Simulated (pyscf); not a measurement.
**Hydrogen abstraction: `[CH3][CH2][Br]` + `[Cl]` [doublet] → `[CH3][CH][Br]` [doublet] + `[ClH]`**

Gas phase, doublet surface, charge 0. Bonds broken: C2–H7. Bonds formed: H7–Cl9. Single points on ωB97X-D3(BJ)/def2-SVP structures (PySCF, gas phase).

Transition state (Å):

```xyz
9

C     -0.3054    -0.5473    -0.1144
C      0.1467     0.5699     0.7802
Br     1.3188     1.8320     0.0133
H     -0.7286    -0.1526    -1.0493
H      0.5426    -1.2069    -0.3637
H     -1.0764    -1.1399     0.4010
H     -0.9561     1.2541     1.0536
H      0.4768     0.2987     1.7913
Cl    -2.3495     1.7380     1.3114
```

One imaginary mode, 1027i cm⁻¹; descent along it reached the two sides named.

```
bond    change  reactant side (Å)  saddle  product side
------  ------  -----------------  ------  ------------
C2–H7   breaks              1.102   1.326         2.159
H7–Cl9   forms              2.591   1.497         1.294
```

Electronic energies relative to the separated reactants (eV):

```csv
level,barrier,reaction energy,reverse barrier
ωB97X-D3(BJ)/def2-TZVP,0.00,-0.04,0.03
PBE/def2-TZVP,-0.44,-0.23,-0.21
r²SCAN/def2-TZVP,-0.36,-0.25,-0.10
B3LYP-D3(BJ)/def2-TZVP,-0.17,-0.05,-0.12
PBE0-D3(BJ)/def2-TZVP,-0.23,-0.13,-0.10
M06-2X/def2-TZVP,0.02,0.00,0.02
ωB97M-D3(BJ)/def2-TZVP,0.04,-0.04,0.08
HF/def2-TZVP,0.93,+0.24,0.69
```

With ωB97M-D3(BJ)/def2-TZVP energies and thermal terms (ideal gas, 1 atm, RRHO with modes under 100 cm⁻¹ raised to 100, one conformer, R ln 2 for chiral ones without a mode under 150 cm⁻¹), in eV:

```
T (K)    ΔH‡   ΔG‡     ΔH     ΔG
-----  -----  ----  -----  -----
298    -0.17  0.14  -0.22  -0.34
600    -0.16  0.45  -0.19  -0.49
900    -0.14  0.75  -0.19  -0.63
1200   -0.13  1.04  -0.20  -0.78
```

At PBE, r²SCAN, B3LYP-D3(BJ), PBE0-D3(BJ) this geometry lies under the reactants; that is no barrier but a single point on another level's saddle; such a level's own saddle, if it has one, was not sought. At r²SCAN, B3LYP-D3(BJ), PBE0-D3(BJ) the saddle lies under the separated products, which points to a path from their complex (located at ωB97X-D3(BJ) alone). At PBE this geometry lies under the product side: these single points show no barrier in either direction, and the negative values in its row are not barrier heights. One saddle was located; it need not be the lowest between these sides. The angle at the transferred H is 167°. Left out: orbital degeneracy and the spin-orbit lowering of Cl. Elements up to Kr have no core potential and no relativistic terms here.
